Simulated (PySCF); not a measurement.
Identify the compound

Molecular formula: C₅H₈. Simulated spectra:

$^{1}$H NMR (400 MHz, computed): δ 2.11 (m, 2H), 1.62 (m, 2H), 1.52 (t, 1H), 0.94 (t, 3H).

$^{13}$C{$^{1}$H} NMR (computed): δ 88.8 (C), 71.7 (CH), 28.8 (CH2), 24.8 (CH2), 17.2 (CH3).

PySCF 2.14.0 with density-fitted response routines calculation with structure optimised with PBE0-D3(BJ)/def2-TZVP and σ from GIAO-B97-2/pcSseg-2; no relativistic terms, one conformer, gas phase, averaged over atoms made equivalent by symmetry, fast rotation or ring inversion.

Scale: TMS for $^{1}$H, $^{13}$C (reference shieldings calculated alike).

Problem. Choose the structure that fits.
A. C=CCC=C
B. C#CCCC
C. C=C=C(C)C

Solution. B. 

- The formula gives 2 degrees of unsaturation (no ring in the answer).
- 5 carbon signals for 5 carbons: no two carbons are equivalent.
- Carbon types of the structure: 1 × C, 1 × CH, 2 × CH2, 1 × CH3, which accounts for all hydrogens.
- δC 88.8: alkyne carbon; the triple bond shields along its axis, which puts it between sp3 and sp2 carbons.
- δC 71.7: terminal alkyne carbon; sp carbons lie upfield of alkene carbons because the cylindrical π system leaves one tensor component strongly shielded.
- δC 28.8: sp3 CH2; saturated and bonded to C and H only.
- δC 17.2: methyl carbon; a saturated carbon with 1 carbon neighbour and no heteroatom attached.
- δH 1.52: hydrogen on a terminal alkyne carbon; it lies on the axis of the triple bond, in its shielding cone.

The others: C=CCC=C would give 3 carbon signals, not 5; C=C=C(C)C would give 4 carbon signals, not 5.

Shifts are as computed. Against solution values, carbons near 30 ppm lie about +3 ppm off and those near 130 ppm about +7 ppm. Of 1309 compounds with measured shifts, 239 miss one by over three times the rms of a fit or turn the order of signals round; such compounds aren't used in these exercises. No couplings were computed; multiplicities are counted from neighbouring protons, with m where these are inequivalent, close in shift, in a saturated or five-membered ring or joined by F or P, and br s for small geminal =CH2 splittings.

Time and hardware: 3 timed runs behind this (B97-2/pcSseg-2 NMR shielding; inputs of 13 atoms) needed 34 to 70 s of wall time each, on 2 threads of Intel Xeon at 2.5 GHz or Intel Xeon at 2.7 GHz. The hosts were shared, so the times are rough.
